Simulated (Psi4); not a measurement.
# C3H4N2 (imidazole) at DSD-PBEP86/def2-SVP (density fitting for correlation), part 2 of 2

Psi4 1.11. The steps go on from the part before.

## (3) The triplet

File c3h4n2.xyz:

```xyz
9
C3H4N2
C      0.001410     1.139060    -0.466270
C      0.708380    -0.004470    -0.704160
N      0.203350    -0.924240     0.174540
C     -0.767960    -0.307830     0.891010
N     -0.915140     0.938890     0.528890
H      0.102920     2.094350    -0.957320
H      1.499340    -0.241150    -1.395890
H      0.499250    -1.879370     0.269450
H     -1.331530    -0.815240     1.659740
```

File job.py:

```python
import psi4

psi4.set_memory(2200000000)
psi4.set_num_threads(1)
psi4.core.set_output_file('output.dat', False)

with open('c3h4n2.xyz') as f:
    atoms = ''.join(f.readlines()[2:])
m = psi4.geometry('0 3\n' + atoms + 'symmetry c1')

options = {'basis': 'def2-SVP', 'reference': 'uks', 'puream': True, 'e_convergence': 1e-09, 'd_convergence': 1e-08, 'scf_type': 'pk', 'dft_radial_points': 99, 'dft_spherical_points': 590, 'num_frozen_docc': 5, 'maxiter': 100}
psi4.set_options(options)

energy_value = psi4.energy('dsd-pbep86', molecule=m)
print(f'total energy {energy_value:.8f} hartree = {energy_value * 27.211386:.5f} eV')
for k, v in sorted(psi4.core.scalar_variables().items()):
    print(f'{k:45s} {v:18.10f}')
```

Command:

```console
$ python job.py
```

output.dat:

```text
=> Loading Basis Set <=

    Name: DEF2-SVP
    Role: ORBITAL
    Keyword: BASIS

         ---------------------------------------------------------
                                   SCF
                              UKS Reference
                        1 Threads,   2098 MiB Core
         ---------------------------------------------------------

  ==> Geometry <==

    Molecular point group: c1
    Full point group: C1

    Geometry (in Angstrom), charge = 0, multiplicity = 3:

       Center              X                  Y                   Z               Mass
    ------------   -----------------  -----------------  -----------------  -----------------
         C            0.146760585567     1.002689938692    -0.555482698931    12.000000000000
         C            0.853730585567    -0.140840061308    -0.793372698931    12.000000000000
         N            0.348700585567    -1.060610061308     0.085327301069    14.003074004430
         C           -0.622609414433    -0.444200061308     0.801797301069    12.000000000000
         N           -0.769789414433     0.802519938692     0.439677301069    14.003074004430
         H            0.248270585567     1.957979938692    -1.046532698931     1.007825032230
         H            1.644690585567    -0.377520061308    -1.485102698931     1.007825032230
         H            0.644600585567    -2.015740061308     0.180237301069     1.007825032230
         H           -1.186179414433    -0.951610061308     1.570527301069     1.007825032230

  Running in c1 symmetry.

  Rotational constants: A =      0.32905  B =      0.31728  C =      0.16153 [cm^-1]
  Rotational constants: A =   9864.63800  B =   9511.88574  C =   4842.52546 [MHz]
  Nuclear repulsion =  164.120452134819942

  Charge       = 0
  Multiplicity = 3
  Electrons    = 36
  Nalpha       = 19
  Nbeta        = 17

  ==> Algorithm <==

  SCF Algorithm Type is PK.
  DIIS enabled.
  MOM disabled.
  Fractional occupation disabled.
  Guess Type is SAD.
  Energy threshold   = 1.00e-09
  Density threshold  = 1.00e-08
  Integral threshold = 1.00e-12

  ==> Primary Basis <==

  Basis Set: DEF2-SVP
    Blend: DEF2-SVP
    Number of shells: 42
    Number of basis functions: 90
    Number of Cartesian functions: 95
    Spherical Harmonics?: true
    Max angular momentum: 2

  ==> DFT Potential <==

   => LibXC <=

    Version 7.1.2

   => Composite Functional: DSD-PBEP86 <=

    DSD-PBEP86 SCS Double Hybrid XC Functional (not dispersion corrected)

    Deriv               =              1
    GGA                 =           TRUE
    Meta                =          FALSE

    Exchange Hybrid     =           TRUE
    MP2 Hybrid          =           TRUE

   => Exchange Functionals <=

    0.2800     XC_GGA_X_PBE

   => Exact (HF) Exchange <=

    0.7200               HF

   => Correlation Functionals <=

    0.4400     XC_GGA_C_P86

   => MP2 Correlation <=

    MP2 SCS Hybrid      =           TRUE
    MP2 OS Alpha        =       0.510000
    MP2 SS Alpha        =       0.360000

   => LibXC Density Thresholds  <==

    XC_GGA_C_P86:  1.00E-15
    XC_GGA_X_PBE:  1.00E-15

   => Molecular Quadrature <=

    Radial Scheme          =       TREUTLER
    Pruning Scheme         =           NONE
    Nuclear Scheme         =       TREUTLER

    Blocking Scheme        =         OCTREE
    BS radius alpha        =              1
    Pruning alpha          =              1
    Radial Points          =             99
    Spherical Points       =            590
    Total Points           =         492022
    Total Blocks           =           3492
    Max Points             =            256
    Max Functions          =             90
    Weights Tolerance      =       1.00E-15

  ==> Integral Setup <==

  Using in-core PK algorithm.
   Calculation information:
      Number of atoms:                   9
      Number of AO shells:              42
      Number of primitives:             80
      Number of atomic orbitals:        95
      Number of basis functions:        90

      Integral cutoff                 1.00e-12
      Number of threads:                 1

  Performing in-core PK
  Using 16773120 doubles for integral storage.
  We computed 399058 shell quartets total.
  Whereas there are 408156 unique shell quartets.

  ==> DiskJK: Disk-Based J/K Matrices <==

    J tasked:                  Yes
    K tasked:                  Yes
    wK tasked:                  No
    Memory [MiB]:              500
    Schwarz Cutoff:          1E-12

  Cached 50.0% of DFT collocation blocks in 0.553 [GiB].

  Minimum eigenvalue in the overlap matrix is 1.7941445942E-03.
  Reciprocal condition number of the overlap matrix is 2.9546117609E-04.
    Using symmetric orthogonalization.

  ==> Pre-Iterations <==

  SCF Guess: Superposition of Atomic Densities via on-the-fly atomic UHF (no occupation information).

   -------------------------
    Irrep   Nso     Nmo
   -------------------------
     A         90      90
   -------------------------
    Total      90      90
   -------------------------

  ==> Iterations <==

                        Total Energy        Delta E     RMS |[F,P]|

   @UKS iter SAD:  -225.04658989138625   -2.25047e+02   0.00000e+00
   @UKS iter   1:  -224.91167289165182    1.34917e-01   5.12787e-03 DIIS/ADIIS
   @UKS iter   2:  -224.96768983146785   -5.60169e-02   4.23295e-03 DIIS/ADIIS
   @UKS iter   3:  -225.03120557833967   -6.35157e-02   8.50546e-04 DIIS/ADIIS
   @UKS iter   4:  -225.03542716618242   -4.22159e-03   4.57978e-04 DIIS/ADIIS
   @UKS iter   5:  -225.03733355956615   -1.90639e-03   2.10234e-04 DIIS/ADIIS
   @UKS iter   6:  -225.03882518497807   -1.49163e-03   1.90945e-04 DIIS/ADIIS
   @UKS iter   7:  -225.04032267967827   -1.49749e-03   1.75017e-04 DIIS/ADIIS
   @UKS iter   8:  -225.04135080446082   -1.02812e-03   1.65988e-04 DIIS/ADIIS
   @UKS iter   9:  -225.04501759002585   -3.66679e-03   8.83019e-05 DIIS
   @UKS iter  10:  -225.04550353981804   -4.85950e-04   4.13059e-05 DIIS
   @UKS iter  11:  -225.04546766497313    3.58748e-05   3.60672e-05 DIIS
   @UKS iter  12:  -225.04552311091751   -5.54459e-05   1.90654e-05 DIIS
   @UKS iter  13:  -225.04553022069973   -7.10978e-06   4.75577e-06 DIIS
   @UKS iter  14:  -225.04553113374854   -9.13049e-07   2.67700e-06 DIIS
   @UKS iter  15:  -225.04553066505170    4.68697e-07   5.00367e-06 DIIS
   @UKS iter  16:  -225.04553140585676   -7.40805e-07   6.15380e-07 DIIS
   @UKS iter  17:  -225.04553140356771    2.28906e-09   7.49696e-07 DIIS
   @UKS iter  18:  -225.04553141823470   -1.46670e-08   1.23994e-07 DIIS
   @UKS iter  19:  -225.04553141807588    1.58821e-10   2.27481e-08 DIIS
   @UKS iter  20:  -225.04553141809006   -1.41824e-11   5.58722e-09 DIIS
  Energy and wave function converged.

  ==> Post-Iterations <==

   Electrons on quadrature grid:
      Nalpha   =   18.9999999504 ; deviation = -4.962e-08
      Nbeta    =   17.0000000839 ; deviation = 8.388e-08
      Ntotal   =   36.0000000343 ; deviation = 3.426e-08

   @Spin Contamination Metric:   1.303814331E-01
   @S^2 Expected:                2.000000000E+00
   @S^2 Observed:                2.130381433E+00
   @S   Expected:                1.000000000E+00
   @S   Observed:                1.000000000E+00

    Orbital Energies [Eh]
    ---------------------

    Alpha Occupied:

       1A    -15.143399     2A    -15.110267     3A    -10.922621
       4A    -10.892690     5A    -10.880330     6A     -1.236130
       7A     -1.056638     8A     -0.944863     9A     -0.761468
      10A     -0.735233    11A     -0.699150    12A     -0.589754
      13A     -0.561143    14A     -0.546279    15A     -0.530392
      16A     -0.404915    17A     -0.381038    18A     -0.380243
      19A     -0.139195

    Alpha Virtual:

      20A      0.137314    21A      0.146330    22A      0.183394
      23A      0.186564    24A      0.199725    25A      0.290632
      26A      0.331072    27A      0.346400    28A      0.401823
      29A      0.447285    30A      0.481888    31A      0.527662
      32A      0.569044    33A      0.621640    34A      0.622821
      35A      0.662477    36A      0.667071    37A      0.712816
      38A      0.758896    39A      0.773146    40A      0.833156
      41A      0.860277    42A      0.885376    43A      0.939338
      44A      0.955041    45A      0.982748    46A      1.008553
      47A      1.063708    48A      1.110671    49A      1.173112
      50A      1.260195    51A      1.303595    52A      1.344404
      53A      1.358024    54A      1.427173    55A      1.479504
      56A      1.509381    57A      1.517916    58A      1.680007
      59A      1.784123    60A      1.822440    61A      1.860932
      62A      1.912040    63A      1.945940    64A      1.991056
      65A      2.073666    66A      2.078817    67A      2.106752
      68A      2.152358    69A      2.185881    70A      2.217731
      71A      2.276217    72A      2.363092    73A      2.423497
      74A      2.572197    75A      2.587261    76A      2.694402
      77A      2.707252    78A      2.727588    79A      2.886945
      80A      2.963538    81A      2.976361    82A      3.016925
      83A      3.047434    84A      3.114354    85A      3.137535
      86A      3.219462    87A      3.367978    88A      3.617621
      89A      3.655092    90A      3.899113

    Beta Occupied:

       1A    -15.134796     2A    -15.122534     3A    -10.907793
       4A    -10.876897     5A    -10.860869     6A     -1.215937
       7A     -1.051844     8A     -0.884448     9A     -0.735748
      10A     -0.713380    11A     -0.679554    12A     -0.550302
      13A     -0.533851    14A     -0.523466    15A     -0.498442
      16A     -0.390548    17A     -0.362588

    Beta Virtual:

      18A     -0.023071    19A      0.141468    20A      0.180287
      21A      0.191333    22A      0.194669    23A      0.209837
      24A      0.223259    25A      0.305872    26A      0.337422
      27A      0.365449    28A      0.414990    29A      0.481563
      30A      0.516535    31A      0.541925    32A      0.631894
      33A      0.650531    34A      0.691866    35A      0.699552
      36A      0.725608    37A      0.756762    38A      0.773949
      39A      0.788573    40A      0.849183    41A      0.864933
      42A      0.897511    43A      0.954524    44A      0.983234
      45A      0.995932    46A      1.014387    47A      1.029340
      48A      1.115603    49A      1.179247    50A      1.264696
      51A      1.344615    52A      1.348317    53A      1.360213
      54A      1.463914    55A      1.512382    56A      1.518978
      57A      1.551882    58A      1.713245    59A      1.786723
      60A      1.826398    61A      1.870554    62A      1.933946
      63A      1.951818    64A      2.005665    65A      2.096611
      66A      2.114647    67A      2.132582    68A      2.188968
      69A      2.198595    70A      2.249838    71A      2.302096
      72A      2.386496    73A      2.446555    74A      2.602101
      75A      2.619384    76A      2.698391    77A      2.725426
      78A      2.725625    79A      2.897142    80A      2.970065
      81A      3.004548    82A      3.032125    83A      3.058723
      84A      3.121080    85A      3.135965    86A      3.226919
      87A      3.369317    88A      3.621462    89A      3.659275
      90A      3.907166

    Final Occupation by Irrep:
              A
    DOCC [    17 ]
    SOCC [     2 ]
    NA   [    19 ]
    NB   [    17 ]

  @UKS Final Energy:  -225.04553141809006

   => Energetics <=

    Nuclear Repulsion Energy =            164.1204521348199421
    One-Electron Energy =                -628.9157697430689495
    Two-Electron Energy =                 248.7749134998191494
    DFT Exchange-Correlation Energy =      -9.0251273096602418
    Empirical Dispersion Energy =           0.0000000000000000
    VV10 Nonlocal Energy =                  0.0000000000000000
    Total Energy =                       -225.0455314180900643

  UHF NO Occupations:
  HONO-2 :   17  A 1.9409609
  HONO-1 :   18  A 1.0000000
  HONO-0 :   19  A 1.0000000
  LUNO+0 :   20  A 0.0590391
  LUNO+1 :   21  A 0.0022439
  LUNO+2 :   22  A 0.0016668
  LUNO+3 :   23  A 0.0014439

Computation Completed

Properties will be evaluated at   0.000000,   0.000000,   0.000000 [a0]

Properties computed using the SCF density matrix

 Multipole Moments:

 ------------------------------------------------------------------------------------
     Multipole            Electronic (a.u.)      Nuclear  (a.u.)        Total (a.u.)
 ------------------------------------------------------------------------------------

 L = 1.  Multiply by 2.5417464519 to convert [e a0] to [Debye]
 Dipole X            :         -0.6365839            1.2681028            0.6315189
 Dipole Y            :          0.3217807           -1.2994176           -0.9776369
 Dipole Z            :          0.5031473           -0.7335674           -0.2304201
 Magnitude           :                                                    1.1864584

 ------------------------------------------------------------------------------------

	total time  =         39 seconds =       0.65 minutes

   => Loading Basis Set <=

    Name: (DEF2-SVP AUX)
    Role: RIFIT
    Keyword: DF_BASIS_MP2

	 --------------------------------------------------------
	                          DF-MP2
	      2nd-Order Density-Fitted Moller-Plesset Theory
	              UMP2 Wavefunction,   1 Threads

	 --------------------------------------------------------

	 --------------------------------------------------------
	                 NBF =    90, NAUX =   296
	 --------------------------------------------------------
	   CLASS    FOCC     OCC    AOCC    AVIR     VIR    FVIR
	   ALPHA       5      19      14      71      71       0
	    BETA       5      17      12      73      73       0
	 --------------------------------------------------------

	-----------------------------------------------------------
	 ==================> DF-MP2 Energies <====================
	-----------------------------------------------------------
	 Reference Energy          =    -225.0455314180900643 [Eh]
	 Singles Energy            =      -0.0000000000000000 [Eh]
	 Same-Spin Energy          =      -0.1954124695928385 [Eh]
	 Opposite-Spin Energy      =      -0.5413190390748830 [Eh]
	 Correlation Energy        =      -0.7367315086677214 [Eh]
	 Total Energy              =    -225.7822629267577952 [Eh]
	-----------------------------------------------------------
	 ================> DF-SCS-MP2 Energies <==================
	-----------------------------------------------------------
	 SCS Same-Spin Scale       =       0.3600000000000000 [-]
	 SCS Opposite-Spin Scale   =       0.5100000000000000 [-]
	 SCS Same-Spin Energy      =      -0.0703484890534218 [Eh]
	 SCS Opposite-Spin Energy  =      -0.2760727099281903 [Eh]
	 SCS Correlation Energy    =      -0.7147203367541390 [Eh]
	 SCS Total Energy          =    -225.7602517548442052 [Eh]
	-----------------------------------------------------------

    DSD-PBEP86 Energy Summary
    -------------------------
    DFT Reference Energy                  =  -225.0455314180900643
    Scaled MP2 Correlation                =    -0.3464211989816122
    @Final double-hybrid DFT total energy =  -225.3919526170716665

	total time  =          0 seconds =       0.00 minutes
```

The script printed:

```text
total energy -225.39195262 hartree = -6133.22742 eV
CURRENT ENERGY                                   -225.3919526171
CURRENT REFERENCE ENERGY                         -225.0455314181
DD SOLVATION ENERGY                                 0.0000000000
DFT FUNCTIONAL TOTAL ENERGY                      -225.0455314181
DFT TOTAL ENERGY                                 -225.3919526171
DFT VV10 ENERGY                                     0.0000000000
DFT XC ENERGY                                      -9.0251273097
DOUBLE-HYBRID CORRECTION ENERGY                    -0.3464211990
DSD-PBEP86 DOUBLE-HYBRID CORRECTION ENERGY         -0.3464211990
DSD-PBEP86 TOTAL ENERGY                          -225.3919526171
GRID ELECTRONS ALPHA                               18.9999999504
GRID ELECTRONS BETA                                17.0000000839
GRID ELECTRONS TOTAL                               36.0000000343
NUCLEAR REPULSION ENERGY                          164.1204521348
ONE-ELECTRON ENERGY                              -628.9157697431
PCM POLARIZATION ENERGY                             0.0000000000
PE ENERGY                                           0.0000000000
SCF ITERATION ENERGY                             -225.0455314181
SCF ITERATIONS                                     20.0000000000
SCF TOTAL ENERGY                                 -225.0455314181
TWO-ELECTRON ENERGY                               248.7749134998
XC GRID RADIAL POINTS                              99.0000000000
XC GRID SPHERICAL POINTS                          590.0000000000
XC GRID TOTAL POINTS                           492022.0000000000
```

Wall time 40 s (1 thread of AMD EPYC 7R43 (Zen 3), shared host); peak memory 0.92 GiB.

## (4) What came out

The summary covers parts 1 to 2.

Level: DSD-PBEP86/def2-SVP (density fitting for correlation), 5 core orbitals frozen.

```
                                                         quantity          value
                                            singlet: total energy  -225.57881 Eh
                       singlet: HOMO energy (SCF part's orbitals)       -8.10 eV
                       singlet: LUMO energy (SCF part's orbitals)        3.32 eV
                     singlet: HOMO–LUMO gap (SCF part's orbitals)       11.42 eV
                                            triplet: total energy  -225.39195 Eh
triplet: HOMO energy (SCF part's orbitals) (highest over α and β)       -3.79 eV
 triplet: LUMO energy (SCF part's orbitals) (lowest over α and β)       -0.63 eV
                                                    triplet: ⟨S²⟩          2.130
                 vertical energy of the triplet above the singlet       5.085 eV
```

**Reading.** At this shape the triplet lies 5.08 eV (117 kcal/mol) above the singlet. ⟨S²⟩ (triplet) is 2.13 where a pure triplet has 2.00: the reference is spin-contaminated.
